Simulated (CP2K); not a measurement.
# PM6 run of CH6NSi (SMILES [CH2]N[SiH3])

What is the vertical ionisation energy of CH6NSi at PM6? 

The calculation is run with CP2K 2026.2.

5 further runs of the same task are left out: 5 set aside as unsound or not needed.

## (1) The structure to begin with

The species is CH6NSi (9 atoms), meant as a doublet with charge 0. As SMILES, `[CH2]N[SiH3]`. Geometry: relaxed at GFN2-xTB. This is one conformer, not always the lowest.

Bond lengths: C1–N2 1.368 Å, N2–Si3 1.731 Å, C1–H4 1.070 Å, C1–H5 1.071 Å, N2–H6 1.008 Å, Si3–H7 1.470 Å, Si3–H8 1.467 Å, Si3–H9 1.460 Å. Some angles: C1–N2–Si3 126.9°, C1–N2–H6 113.3°, Si3–N2–H6 119.3°, N2–C1–H4 118.1°, N2–C1–H5 119.8°, N2–Si3–H7 112.1°, N2–Si3–H8 108.6°, N2–Si3–H9 102.8°, H4–C1–H5 120.7°, H7–Si3–H8 108.0°.

## (2) The energy at PM6

mol.inp

```
&GLOBAL
 PROJECT_NAME mol
 RUN_TYPE ENERGY
 PRINT_LEVEL MEDIUM
&END GLOBAL
&FORCE_EVAL
 METHOD QUICKSTEP
 &DFT
  MULTIPLICITY 2
  SPIN_POLARIZED T
  &QS
   METHOD PM6
   EPS_DEFAULT 1.0E-10
   &SE
    &COULOMB
     CUTOFF [angstrom] 50
     RC_RANGE [angstrom] 0
    &END COULOMB
    &EXCHANGE
     CUTOFF [angstrom] 50
     RC_RANGE [angstrom] 0
    &END EXCHANGE
   &END SE
  &END QS
  ! cluster boundary conditions
  &POISSON
   PERIODIC NONE
   POISSON_SOLVER ANALYTIC
  &END POISSON
  &SCF
   SCF_GUESS ATOMIC
   EPS_SCF 1.0E-07
   MAX_SCF 150
   ADDED_MOS 2
   &DIAGONALIZATION
    ALGORITHM STANDARD
   &END DIAGONALIZATION
   &MIXING
    METHOD DIRECT_P_MIXING
    ALPHA 0.4
   &END MIXING
  &END SCF
  ! extra output
  &PRINT
   &MOMENTS
    PERIODIC F
    REFERENCE COM
    MAX_MOMENT 1
   &END MOMENTS
   &MO ON
    ENERGIES T
    OCCUPATION_NUMBERS T
    NDIGITS 6
    &EACH
     QS_SCF 0
    &END EACH
    ADD_LAST NUMERIC
   &END MO
   &HIRSHFELD OFF
   &END HIRSHFELD
  &END PRINT
 &END DFT
 ! atoms, cell and kinds
 &SUBSYS
  ! vacuum box
  &CELL
   ABC 12.9 13.7 14
   PERIODIC NONE
  &END CELL
  &COORD
   C     -0.572240     0.819090    -1.161040
   N     -0.208960     0.580180     0.135890
   Si     0.533850    -0.852860     0.760320
   H     -0.538020     0.003410    -1.852500
   H     -1.077700     1.729160    -1.412520
   H     -0.295640     1.389850     0.730250
   H      1.839910    -1.114670     0.138350
   H     -0.340790    -1.996510     0.476590
   H      0.659610    -0.557650     2.184680
  &END COORD
  &TOPOLOGY
   &CENTER_COORDINATES
   &END CENTER_COORDINATES
  &END TOPOLOGY
 &END SUBSYS
&END FORCE_EVAL
```

Started as:

```sh
$ OMP_NUM_THREADS=1 cp2k.psmp -i mol.inp > mol.out 2>&1
```

What it wrote:

```text
CP2K| version string:                                       CP2K version 2026.2
[...]
 GLOBAL| Method name                                                        CP2K
[...]
 GLOBAL| Run type                                                         ENERGY
[...]
                             - Atoms:                                          9
[...]
                             - Spherical basis functions:                     23
[...]
 Number of electrons:                                                         10
[...]
     1 P_Mix/Diag. 0.40E+00    0.0     0.37846306       -11.5579574222 -1.16E+01
[...]
    23 DIIS/Diag.  0.56E-07    0.0     0.00000007       -16.7635620230 -1.88E-13
  *** SCF run converged in    23 steps ***
  Core-core repulsion energy [eV]:                            909.82764337083574
  Core Hamiltonian energy [eV]:                              -711.79769202766624
  Two-electron integral energy [eV]:                        -1308.37934470647883
  Electronic energy [eV]:                                   -1365.98736438090577
  Total energy [eV]:                                         -456.15972101006992
  Atomic reference energy [eV]:                               456.63004774369648
  Heat of formation [kcal/mol]:                                10.84599299674254
[...]
 SE_DIPOLE| Moment [Debye]          0.15865422      -0.59433906      -0.54229940
 SE_DIPOLE| Derivative [a.u.]       0.00000000       0.00000000       0.00000000
 ENERGY| Total FORCE_EVAL ( QS ) energy [hartree]            -16.763562022964262
[...]
```

Run time: 0.22 s. Hardware: 1 thread of Arm Neoverse V2, shared host.

## (3) The singlet cation at the same level

run.inp

```
&GLOBAL
    PROJECT run
    RUN_TYPE ENERGY
    PRINT_LEVEL MEDIUM
&END

&FORCE_EVAL
    METHOD QUICKSTEP
    &DFT
        CHARGE 1
        &QS
            METHOD PM6
            EPS_DEFAULT 1.0E-10
            &SE
                &COULOMB
                    CUTOFF [angstrom] 50
                    RC_RANGE [angstrom] 0
                &END
                &EXCHANGE
                    CUTOFF [angstrom] 50
                    RC_RANGE [angstrom] 0
                &END
            &END
        &END
        &POISSON
            PERIODIC NONE
            POISSON_SOLVER ANALYTIC
        &END
        &SCF
            SCF_GUESS ATOMIC
            EPS_SCF 1.0E-07
            MAX_SCF 40
            &OT
                MINIMIZER DIIS
                PRECONDITIONER FULL_SINGLE_INVERSE
            &END
            &OUTER_SCF
                EPS_SCF 1.0E-07
                MAX_SCF 8
            &END
        &END
        &PRINT
            &MOMENTS
                PERIODIC F
                REFERENCE COM
                MAX_MOMENT 1
            &END
            &MO_CUBES
                NLUMO 1
                NHOMO -1
                WRITE_CUBE F
            &END
            &HIRSHFELD OFF
            &END
        &END
    &END
    &SUBSYS
        &CELL
            ABC 12.9 13.7 14
            PERIODIC NONE
        &END
        &COORD
            C     -0.572240     0.819090    -1.161040
            N     -0.208960     0.580180     0.135890
            Si     0.533850    -0.852860     0.760320
            H     -0.538020     0.003410    -1.852500
            H     -1.077700     1.729160    -1.412520
            H     -0.295640     1.389850     0.730250
            H      1.839910    -1.114670     0.138350
            H     -0.340790    -1.996510     0.476590
            H      0.659610    -0.557650     2.184680
        &END
        &TOPOLOGY
            &CENTER_COORDINATES
            &END
        &END
    &END
&END
```

Started as:

```sh
$ OMP_NUM_THREADS=1 cp2k.psmp -i run.inp > run.out 2>&1
```

What it wrote:

```text
CP2K| version string:                                       CP2K version 2026.2
[...]
 GLOBAL| Method name                                                        CP2K
[...]
 GLOBAL| Run type                                                         ENERGY
[...]
                             - Atoms:                                          9
[...]
                             - Spherical basis functions:                     23
[...]
 Number of electrons:                                                         18
[...]
     1 OT DIIS     0.80E-01    0.0     0.30832598       -12.6056184411 -1.26E+01
[...]
    14 OT DIIS     0.80E-01    0.0     0.00000009       -16.4854472366 -3.55E-13
  *** SCF run converged in    14 steps ***
  Core-core repulsion energy [eV]:                            909.82764337083574
  Core Hamiltonian energy [eV]:                              -679.63317188281326
  Two-electron integral energy [eV]:                        -1357.57260858239079
  Electronic energy [eV]:                                   -1358.41947617400865
  Total energy [eV]:                                         -448.59183280317296
  Atomic reference energy [eV]:                               456.63004774369648
  Heat of formation [kcal/mol]:                               185.36565480551462
[...]
 SE_DIPOLE| Moment [Debye]          1.66985351      -3.12341984       2.30800399
 SE_DIPOLE| Derivative [a.u.]       0.00000000       0.00000000       0.00000000
 *** WARNING in qs_scf_post_se.F:140 :: Printing of MO cube files not ***
 *** implemented for Semi-Empirical method.                           ***
 ENERGY| Total FORCE_EVAL ( QS ) energy [hartree]            -16.485447236638407
[...]
```

Run time: 0.48 s. Hardware: 1 thread of Arm Neoverse V2, shared host.

## (4) Summary of results

Level: PM6.

```
                                          quantity           value
                      doublet CH6NSi: total energy    -16.76356 Eh
                     doublet CH6NSi: dipole moment          0.82 D
doublet CH6NSi: HOMO energy (highest over α and β)        -8.02 eV
 doublet CH6NSi: LUMO energy (lowest over α and β)         0.06 eV
                 doublet CH6NSi: heat of formation   10.8 kcal/mol
                      singlet cation: total energy    -16.48545 Eh
                 singlet cation: heat of formation  185.4 kcal/mol
vertical ionisation energy (to the singlet cation)        7.568 eV
```

**Reading.** Removing an electron at fixed nuclei costs 7.57 eV (175 kcal/mol). Only the singlet of the ionised species was computed; a triplet could lie lower.
